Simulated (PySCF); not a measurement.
Choosing a molecule for a target property.

All species are isolated and taken at one optimised geometry, non-relativistic unless stated. Electronic properties by PySCF.

The conformers computed, where there is a choice (atom-mapped SMILES and torsion angles):
- `[CH:1]#[C:2][CH2:3][P:4]([CH:5]=[CH2:6])[c:7]1[cH:8][cH:9][cH:10][s:11]1`: C2–C3–P4–C5 -53°, C3–P4–C5–C6 -139°, C3–P4–C7–C8 85°
- `[CH2:1]=[C:2]([CH:3]=[O:4])[CH2:5][C:6]#[C:7][C:8]([NH2:9])=[S:10]`: C1–C2–C3–O4 -179°, C1–C2–C5–C6 116°, H–N9–C8–C7 180°, H–N9–C8–C7 0°
- `[CH2:1]=[CH:2][CH2:3][Si@H:4]([Cl:5])/[N:6]=[CH:7]\[CH3:8]`: C1–C2–C3–Si4 109°, C2–C3–Si4–Cl5 -178°, C3–Si4–N6–C7 -113°
- `[CH3:1][O:2][SiH2:3]/[CH:4]=[C:5](\[CH2:6][Cl:7])[SiH2:8][Cl:9]`: C1–O2–Si3–C4 -179°, O2–Si3–C4–C5 179°, C4–C5–C6–Cl7 100°, C4–C5–Si8–Cl9 115°
- `[CH2:1]=[N:2]/[CH:3]=[CH:4]\[O:5][CH:6]([F:7])[F:8]`: C1–N2–C3–C4 180°, C3–C4–O5–C6 -3°, C4–O5–C6–F7 164°

Question: Wanted: dipole moment above 4.7 D (PBE0/pcSseg-1) and HOMO–LUMO gap below 6.4 eV (PBE0/pcSseg-1), at GFN2-xTB geometries. Which candidate meets both?
A. `C[P@]1(=S)C=Cc2ccccc21`
B. `C(#CC(=S)N)CC(C=O)=C`
C. `C=CC[Si@H](Cl)/N=C\C`
D. `Cl/C=C/Cl`
E. `CO[SiH2]/C=C(\CCl)[SiH2]Cl`
F. `C#CCP(C=C)c1cccs1`

Answer: A. Computed values:
| species | dipole moment | HOMO–LUMO gap |
| --- | --- | --- |
| Cl/C=C/Cl | 0.00 D | 6.81 eV |
| C#CCP(C=C)c1cccs1 | 0.41 D | 5.78 eV |
| CO[SiH2]/C=C(\CCl)[SiH2]Cl | 2.62 D | 6.65 eV |
| C=CC[Si@H](Cl)/N=C\C | 3.31 D | 6.22 eV |
| C(#CC(=S)N)CC(C=O)=C | 4.55 D | 3.83 eV |
| C[P@]1(=S)C=Cc2ccccc21 | 4.86 D | 4.48 eV |

Question: Wanted: HOMO energy between -7.3 eV and -7 eV (PBE0/pcSseg-1) and smallest rotational constant above 0.4 GHz (GFN2-xTB), at GFN2-xTB geometries. Which candidate meets both?
A. `C=N/C=C\OC(F)F`
B. `Cl/C=C/Cl`
C. `C#CCP(C=C)c1cccs1`
D. `C(=C(\[SiH2]Cl)CCl)/[SiH2]OC`
E. `C=C(C=O)CC#CC(N)=S`

Answer: A. Computed values:
```csv
species,HOMO energy,smallest rotational constant
C(=C(\[SiH2]Cl)CCl)/[SiH2]OC,-8.05 eV,0.311 GHz
Cl/C=C/Cl,-7.44 eV,1.514 GHz
C=N/C=C\OC(F)F,-7.18 eV,1.108 GHz
C#CCP(C=C)c1cccs1,-6.48 eV,0.638 GHz
C=C(C=O)CC#CC(N)=S,-6.04 eV,0.452 GHz
```

Run times: 7 timed runs behind this (PBE0/pcSseg-1 NMR shielding; inputs of 6 to 20 atoms) took 3.7 to 80 s of wall time each (median 59 s), on one thread of various AMD EPYC, Arm Neoverse and Intel Xeon processors (where recorded). Some hosts were shared with other jobs.
